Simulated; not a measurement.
C4H6, SMILES `C=CC=C` (C–C–C–C torsion 180°) (charge 0, multiplicity 1).

Cartesian coordinates (Å):
SMILES: C(=C)C=C
```xyz
10

C      1.7502    -0.3960    -0.4916
C      0.6560    -0.1118     0.2164
C     -0.6560     0.1117    -0.3633
C     -1.7502     0.3960     0.3448
H      2.7093    -0.5552    -0.0178
H      1.7164    -0.4777    -1.5719
H      0.7235    -0.0368     1.2984
H     -0.7235     0.0368    -1.4452
H     -1.7164     0.4778     1.4251
H     -2.7093     0.5553    -0.1291
```
Charge 0, spin multiplicity 1.

Frozen-core energies in 6-31g from the program at a geometry from B3LYP-D3(BJ)/def2-TZVP; the HF reference has <S^2> = 0.00 (restricted, and unstable towards unrestricted orbitals) and the T1 diagnostic is 0.010.

```tsv
level	energy (Ha)
HF	-154.86397
MP2	-155.21494
CCSD	-155.25967
```

Task: Estimate the energies of CCSD(T), CCSDT and CCSDT(Q), and give each level's difference from CCSDT(Q).

Result: 
| level | energy (Ha) | difference from CCSDT(Q) (mHa) |
|---|---|---|
| MP2 | -155.21494 | 58.34 |
| CCSD | -155.25967 | 13.61 |
| CCSD(T) | -155.27178 | 1.49 |
| CCSDT | -155.27241 | 0.87 |
| CCSDT(Q) | -155.27328 | 0.00 |
